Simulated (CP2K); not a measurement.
**H3O+ (oxonium) at DFTB2**

Aim: the energy change on altering one bond length of H3O+ (oxonium) at DFTB2, from 2 runs. 

The calculation is run with CP2K 2026.2.

5 further runs of the same task are left out: 1 that didn't finish, 4 set aside as unsound or not needed.

### 1 The system as given

H3O+: 4 atoms, total charge +1, spin state singlet. As SMILES, `[OH3+]`. Geometry: relaxed at PBE0-D4/def2-TZVP.

Bond lengths: O1–H2 0.978 Å, O1–H3 0.978 Å, O1–H4 0.978 Å. Angles: H2–O1–H3 113.0°, H2–O1–H4 113.0°, H3–O1–H4 113.0°.

### 2 A single-point energy at DFTB2

gas.inp reads:

```
&global
  project_name gas
  run_type ENERGY
  print_level MEDIUM
&end global
&force_eval
  method QS
  &dft
    charge 1
    &qs
      method DFTB
      eps_default 1.0E-10
      &dftb
        self_consistent T
        &parameter
          param_file_path DFTB/scc
          param_file_name scc_parameter
          uff_force_field uff_table
        &end parameter
      &end dftb
    &end qs
    &poisson
      periodic NONE
      poisson_solver ANALYTIC
    &end poisson
    &scf
      scf_guess ATOMIC
      eps_scf 1.0E-07
      max_scf 150
      added_mos 4
      &diagonalization
        algorithm STANDARD
      &end diagonalization
      &mixing
        method BROYDEN_MIXING
        alpha 0.2
        nbuffer 8
      &end mixing
    &end scf
    &print
      &moments
        periodic F
        reference COM
        max_moment 1
      &end moments
      &mo ON
        energies T
        occupation_numbers T
        ndigits 6
        &each
          qs_scf 0
        &end each
        add_last NUMERIC
      &end mo
      &hirshfeld OFF
      &end hirshfeld
    &end print
  &end dft
  &subsys
    &cell
      abc 12.6 13.4 13.6
      periodic NONE
    &end cell
    &coord
      O      6.576885     6.430805     6.728420
      H      6.613975     7.405945     6.796320
      H      5.986025     6.119215     6.013800
      H      6.402775     5.994055     7.586200
    &end coord
  &end subsys
&end force_eval
```

Started as:

```sh
$ OMP_NUM_THREADS=1 cp2k.psmp -i gas.inp -o gas.out
```

The program printed:

```text
CP2K| version string:                                       CP2K version 2026.2
[...]
 GLOBAL| Method name                                                        CP2K
[...]
 GLOBAL| Run type                                                         ENERGY
[...]
 *** WARNING in qs_environment.F:2210 :: More added MOs requested than     ***
 *** available. The full set of unoccupied MOs will be used. Use           ***
 *** 'ADDED_MOS -1' to always use all available MOs and to get rid of this ***
[...]
                             - Atoms:                                          4
[...]
                             - Spherical basis functions:                      7
[...]
 Number of electrons:                                                          8
[...]
     1 NoMix/Diag. 0.20E+00    0.0     0.62567540        -3.7030100395 -3.70E+00
[...]
    18 NoMix/Diag. 0.20E+00    0.0     0.00000009        -4.1277724505 -2.40E-14
  *** SCF run converged in    18 steps ***
[...]
 TB_DIPOLE| Moment [Debye]         -1.22304155       0.38114517       0.35458978
 TB_DIPOLE| Derivative [a.u.]       0.00000000       0.00000000       0.00000000
[...]
 ENERGY| Total FORCE_EVAL ( QS ) energy [hartree]             -4.127772450488100
[...]
```

It took 0.26 s on 1 thread of Arm Neoverse V1, shared host.

### 3 The distorted shape

qs.inp reads:

```
&GLOBAL
 PROJECT_NAME qs
 RUN_TYPE ENERGY
 PRINT_LEVEL MEDIUM
&END GLOBAL

&FORCE_EVAL
 METHOD QUICKSTEP
 &DFT
  CHARGE 1
  MULTIPLICITY 1
  # Quickstep
  &QS
   METHOD DFTB
   EPS_DEFAULT 1.0E-10
   &DFTB
    SELF_CONSISTENT T
    &PARAMETER
     PARAM_FILE_PATH DFTB/scc
     PARAM_FILE_NAME scc_parameter
     UFF_FORCE_FIELD uff_table
    &END PARAMETER
   &END DFTB
  &END QS
  &POISSON
   PERIODIC NONE
   POISSON_SOLVER ANALYTIC
  &END POISSON
  # SCF settings
  &SCF
   SCF_GUESS ATOMIC
   EPS_SCF 1.0E-07
   MAX_SCF 150
   ADDED_MOS 4
   &DIAGONALIZATION
    ALGORITHM STANDARD
   &END DIAGONALIZATION
   &MIXING
    METHOD BROYDEN_MIXING
    ALPHA 0.2
    NBUFFER 8
   &END MIXING
  &END SCF
  &PRINT
   &MOMENTS
    PERIODIC F
    REFERENCE COM
    MAX_MOMENT 1
   &END MOMENTS
   &MO ON
    ENERGIES T
    OCCUPATION_NUMBERS T
    NDIGITS 6
    &EACH
     QS_SCF 0
    &END EACH
    ADD_LAST NUMERIC
   &END MO
   &HIRSHFELD OFF
   &END HIRSHFELD
  &END PRINT
 &END DFT
 &SUBSYS
  # vacuum box
  &CELL
   ABC [angstrom] 12.7 13.4 13.7
   PERIODIC NONE
  &END CELL
  &COORD
   O      6.671188     6.430805     6.832004
   H      6.708278     7.405945     6.899904
   H      5.991722     6.072488     6.010216
   H      6.497078     5.994055     7.689784
  &END COORD
 &END SUBSYS
&END FORCE_EVAL
```

Started as:

```sh
$ OMP_NUM_THREADS=1 cp2k.psmp -i qs.inp > qs.out 2>&1
```

The program printed:

```text
CP2K| version string:                                       CP2K version 2026.2
[...]
 GLOBAL| Method name                                                        CP2K
[...]
 GLOBAL| Run type                                                         ENERGY
[...]
 *** WARNING in qs_environment.F:2210 :: More added MOs requested than     ***
 *** available. The full set of unoccupied MOs will be used. Use           ***
 *** 'ADDED_MOS -1' to always use all available MOs and to get rid of this ***
[...]
                             - Atoms:                                          4
[...]
                             - Spherical basis functions:                      7
[...]
 Number of electrons:                                                          8
[...]
     1 NoMix/Diag. 0.20E+00    0.0     0.63509431        -3.7281521579 -3.73E+00
[...]
    24 NoMix/Diag. 0.20E+00    0.0     0.00000006        -4.1132916972 -5.33E-15
  *** SCF run converged in    24 steps ***
[...]
 TB_DIPOLE| Moment [Debye]         -1.42739286       0.27427227       0.10902663
 TB_DIPOLE| Derivative [a.u.]       0.00000000       0.00000000       0.00000000
[...]
 ENERGY| Total FORCE_EVAL ( QS ) energy [hartree]             -4.113291697159872
[...]
```

Run time: 0.26 s. Hardware: 1 thread of Arm Neoverse V1, shared host.

### 4 Results

At DFTB2:

| quantity | value |
| --- | --- |
| first shape: total energy | -4.12777 Eh |
| first shape: HOMO energy | -19.32 eV |
| first shape: LUMO energy | 0.34 eV |
| first shape: HOMO–LUMO gap | 19.66 eV |
| distorted shape: total energy | -4.11329 Eh |
| distorted shape: HOMO energy | -18.97 eV |
| distorted shape: LUMO energy | -5.17 eV |
| distorted shape: HOMO–LUMO gap | 13.80 eV |
| energy change with the O1–H3 bond stretched from 0.978 to 1.125 Å | 0.394 eV |

In words: With the O1–H3 bond stretched from 0.978 to 1.125 Å the energy rises by 0.39 eV (9.1 kcal/mol). The first shape isn't relaxed at this level, so the change isn't measured from a minimum.
